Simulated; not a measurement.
Relaxation of CH$_{4}$OS$_{2}$ (8 atoms, charge 0, multiplicity 1), to a largest force component of 0.015 eV/Å in at most 40 steps.

The calculation used RKS PBE-D4/STO-3G.

```xyz
8
Properties=species:S:1:pos:R:3:forces:R:3
C -0.427 1.147 -0.520 0.43 -0.38 0.87
S 0.251 0.726 1.131 -1.42 2.01 1.18
S 1.395 -0.882 0.757 3.46 0.32 -1.41
O 0.416 -2.210 0.970 -0.44 -1.66 5.09
H 0.383 1.186 -1.240 0.40 0.09 -0.82
H -0.890 2.123 -0.420 -0.40 0.72 -0.14
H -1.170 0.411 -0.809 -0.61 -0.41 -0.54
H 0.043 -2.501 0.131 -1.41 -0.68 -4.23
```

Question: Where does it end, and by what steps?

Answer: The run converged. Limits of this set-up: minimal basis. After 8 steps the energy has fallen by 0.584 eV; H8 moved furthest, 0.20 Å.

| step | energy less start (eV) | largest force component (eV/Å) | accepted |
| --- | --- | --- | --- |
| 0 | 0.0000 | 5.085 | yes |
| 1 | -0.5154 | 1.354 | yes |
| 2 | -0.5216 | 1.402 | yes |
| 3 | -0.5322 | 1.212 | yes |
| 4 | -0.5660 | 0.883 | yes |
| 5 | -0.5714 | 0.265 | yes |
| 6 | -0.5812 | 0.115 | yes |
| 7 | -0.5835 | 0.022 | yes |
| 8 | -0.5836 | 0.011 | yes |

```xyz
8
Properties=species:S:1:pos:R:3
C -0.403 1.113 -0.490
S 0.305 0.784 1.177
S 1.493 -0.911 0.752
O 0.357 -2.239 1.016
H 0.383 1.247 -1.259
H -0.989 2.049 -0.430
H -1.085 0.307 -0.826
H -0.059 -2.351 0.061
```

Run time: 16 s on 1 thread of Arm Neoverse V1 (shared host), peak memory 0.12 GiB.
